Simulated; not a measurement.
# C2H2Cl3: vertical energies of changing the electron count from a Python script

Aim: vertical energies of changing the electron count, for C2H2Cl3, run from a script. SMILES: [CH2]C(Cl)(Cl)Cl.

Program: an electronic-structure code through its Python package. Level of theory: PBE/def2-SVPD. These are calculated values, not measurements.

**1. The system**

Bond lengths: C1–C2 1.521 Å, C2–Cl3 1.780 Å, C2–Cl4 1.780 Å, C2–Cl5 1.781 Å, C1–H6 1.111 Å, C1–H7 1.111 Å. Angles: C1–C2–Cl3 109.6°, C1–C2–Cl4 109.6°, C1–C2–Cl5 110.1°, Cl3–C2–Cl4 109.0°, Cl3–C2–Cl5 109.2°, Cl4–C2–Cl5 109.2°, C2–C1–H6 110.6°, C2–C1–H7 110.6°, H6–C1–H7 109.3°.

The script holds or builds the structure itself.

**2. Script**

The input, ip.py:

```python
'''Removing and adding an electron on C2H2Cl3 at fixed geometry.'''

import dft as az


def energy(molecule, charge=0, unpaired=0):
    calc = (
        molecule.calculation()
        .basis(gaussian='def2-SVPD')
        .functional('pbe')
    )
    if charge:
        calc = calc.charge(charge)
    if unpaired:
        calc = calc.spin('collinear', total=unpaired)
    return calc.run(threads=1, pin='off').report['free_energy_ev']


def main() -> None:
    system = (
        az.Crystal.molecule()
        .atom('C', [0.9451, -0.2645, -0.2979])
        .atom('C', [-0.4866, 0.189, -0.0581])
        .atom('Cl', [-1.5892, -0.7351, -1.1059])
        .atom('Cl', [-0.6374, 1.92, -0.4432])
        .atom('Cl', [-0.9365, -0.0749, 1.6451])
        .atom('H', [1.0546, -1.3477, -0.0773])
        .atom('H', [1.65, 0.3132, 0.3372])
    )

    # delta-SCF style differences, no relaxation
    parent = energy(system, 0, 1)
    cation = energy(system, 1, 0)
    print(f'E(N)   = {parent:.5f} eV')
    print(f'E(N-1) = {cation:.5f} eV  (0 unpaired)')
    print(f'vertical ionisation energy {cation - parent:.3f} eV')
    anion = energy(system, -1, 0)
    print(f'E(N+1) = {anion:.5f} eV  (0 unpaired)')
    print(f'vertical electron affinity {parent - anion:.3f} eV' + ('' if anion < parent else ' (unbound in this basis)'))
    print(f'fundamental gap IP - EA = {cation + anion - 2 * parent:.3f} eV')


if __name__ == '__main__':
    main()
```

**3. The input behind the calls**

The package turns the script's settings into the engine's input (first run):

```yaml
crystal:
  periodic: [false, false, false]
  atoms:
    - { symbol: C, position_ang: [0.9451, -0.2645, -0.2979] }
    - { symbol: C, position_ang: [-0.4866, 0.189, -0.0581] }
    - { symbol: Cl, position_ang: [-1.5892, -0.7351, -1.1059] }
    - { symbol: Cl, position_ang: [-0.6374, 1.92, -0.4432] }
    - { symbol: Cl, position_ang: [-0.9365, -0.0749, 1.6451] }
    - { symbol: H, position_ang: [1.0546, -1.3477, -0.0773] }
    - { symbol: H, position_ang: [1.65, 0.3132, 0.3372] }
basis:
  gaussian:
    orbitals: def2-SVPD
hamiltonian:
  xc: pbe
magnetization:
  spin_polarized: true
  initial_magnetization: 1.0
```

**4. The run**

Command:

```console
$ python ip.py
```

The program printed:

```text
E(N)   = -39641.57195 eV
E(N-1) = -39631.66953 eV  (0 unpaired)
vertical ionisation energy 9.902 eV
E(N+1) = -39643.16203 eV  (0 unpaired)
vertical electron affinity 1.590 eV
fundamental gap IP - EA = 8.312 eV
```

Wall time 19 s (1 thread of Arm Neoverse V2, shared host); peak memory 0.28 GiB.

**5. What changed from run to run**

The engine's inputs for the other runs:

Run 2, against run 1:

```diff
@@ -16,3 +16 @@
-magnetization:
-  spin_polarized: true
-  initial_magnetization: 1.0
+total_charge: 1.0
```

Run 3, against run 1:

```diff
@@ -16,3 +16 @@
-magnetization:
-  spin_polarized: true
-  initial_magnetization: 1.0
+total_charge: -1.0
```

Lines on the test bed's own set-up are left out of the output.

**6. The engine's runs**

From the records of these 3 runs:

| run | system | unpaired or total moment | energy (eV) | <S²> | SCF cycles | CPU time (s) |
| --- | --- | --- | --- | --- | --- | --- |
| 1 | C2H2Cl3 | 1 | -39641.5719 | 0.75 | 20 | 6.4 |
| 2 | C2H2Cl3, charge +1 | not set | -39631.6695 | 0.00 | 55 | 7.9 |
| 3 | C2H2Cl3, charge -1 | not set | -39643.1620 | 0.00 | 22 | 4.1 |

Totals carry meaning only in balanced differences at one level of theory.

**7. What came out**

| quantity | value |
| --- | --- |
| vertical ionisation energy | 9.902 eV |
| vertical electron affinity | 1.590 eV |
| runs compared | 3 |

What this shows: The ionisation energy is a difference of two total energies at the neutral geometry. The anion lies below the neutral molecule at this geometry. At this unrelaxed geometry removing an electron costs 9.90 eV and adding one releases 1.59 eV. What to keep in mind:
- The geometry is a force-field or estimated start, not a minimum of this method, and the basis set is short of its limit. All parts are taken at fixed geometry, without zero-point energy. At an unrelaxed start these energies can be a whole eV from those at the minimum, and a small affinity can change sign.
- The species is open-shell (spin multiplicity 2).
- Only the spin states typed were run; another state of an ion can lie lower, by up to an eV or two.
